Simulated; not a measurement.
Two isomers of C2H4FNO: A = `NC1(F)CO1`, B = `O=CNCF`.

Calculated with an electronic-structure code (gas phase, PBE0-D4/def2-TZVP geometries, no zero-point term in ΔE). CCSD(T)/CBS is the MP2 limit (def2-TZVPP, def2-QZVPP) plus CCSD(T) − MP2 in def2-TZVPP, frozen cores. This one scheme is used for every species. DFT in def2-TZVPP. B3LYP here is the variant with VWN-RPA as its local correlation; programs differ in this. Each species was taken in one conformer, which may not be the lowest.

Question: Which is lower in electronic energy at CCSD(T)/CBS, and by how much? (Estimate.)

Answer: Computed: B, by 111.6 kJ/mol.

Question: Give E(B) − E(A) in kJ/mol with B3LYP, B2PLYP, MP2/def2-TZVPP, PBE-D4, r2SCAN-D4, ωB97M-V, B3LYP-D4. (Estimate.)

Answer: The calculation gave: B3LYP -127.3, B2PLYP -124.0, MP2/def2-TZVPP -111.3, PBE-D4 -112.7, r2SCAN-D4 -111.8, ωB97M-V -107.8, B3LYP-D4 -127.1. None reverses the order clearly.

Largest T1 diagnostic: 0.014.

From PBE to PBE0 (25 % exact exchange), in def2-TZVPP and without D4, E(B) − E(A) moves by +5.7 kJ/mol. In def2-TZVPP, CCSD(T) changes the Hartree–Fock value by +20.9 kJ/mol (the triples alone add −0.2 kJ/mol) and MP2 changes it by +21.6 kJ/mol.

Wall times of runs on species here (9 atoms): PBE-D4/def2-TZVPP single point (2 runs), 2.3 to 2.4 s each; PBE0-D4/def2-TZVP vibrational analysis, 2 min. They ran on 2 threads of AMD EPYC 7B13 or AMD EPYC 7R13. The hosts were shared with other jobs. The program was a development build.
